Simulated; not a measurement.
Born–Oppenheimer molecular dynamics of C$_{2}$H$_{2}$FNO (7 atoms, charge 0, multiplicity 1). It starts from a relaxed structure.

Computed with RKS B3LYP-D4/def2-SVP.

```yaml
ensemble: NVT, Nosé–Hoover chain
time_step: 3 fs
steps_asked: 120
set_temperature: 500 K
thermostat: time constant 300 fs, chain length 3
seed: 857601
```

First frame:

```xyz
7
Properties=species:S:1:pos:R:3
N -1.326 -0.364 0.322
C -0.137 0.037 0.372
F 0.467 0.506 1.469
C 0.746 0.023 -0.848
O 1.889 0.391 -0.840
H -1.797 -0.295 1.231
H 0.219 -0.366 -1.751
```

Q: What does the run give?

A: All steps were run.

* steps done: 120
* time covered: 360 fs
* mean temperature over the second half: 2653 K
* spread of the potential energy over the second half: 54.8 meV per atom
* mean potential energy of the second half above the start: 1309.0 meV per atom

The conserved energy changed by up to 9700 meV per atom, so the integration failed: the time step of 3 fs is too long for the fastest motions that this run met, and the later frames carry no physical meaning.

Q: What happens to the structure?

A: Parted: N1–H6 1.03 → 4.10 Å, C2–F3 1.34 → 2.26 Å, C4–H7 1.12 → 74.30 Å. Joined: F3–C4 2.38 → 1.31 Å. It ends as C2FNO + H + H. Pairs count as bonded within 1.25 times the sum of covalent radii (0.12 Å more for H–H). The details hang on the random start.

Q: How do temperature and energy run in time?

A: 
```tsv
time (fs)	T (K)	potential energy less start (eV)	conserved less start (meV/atom)
0.0	500	0.000	0.00
30.0	145	0.653	60.50
60.0	497	7.000	1001.75
90.0	862	7.876	1161.97
120.0	46326	12.828	9684.28
150.0	19510	11.062	9654.56
180.0	9360	9.735	9642.77
210.0	4181	9.849	9641.61
240.0	2939	9.084	9639.08
270.0	1649	9.089	9634.45
300.0	1276	8.905	9635.84
330.0	709	8.976	9637.29
360.0	675	8.797	9634.77
```

Run time: 3.5 min on 1 CPU thread of a shared host.
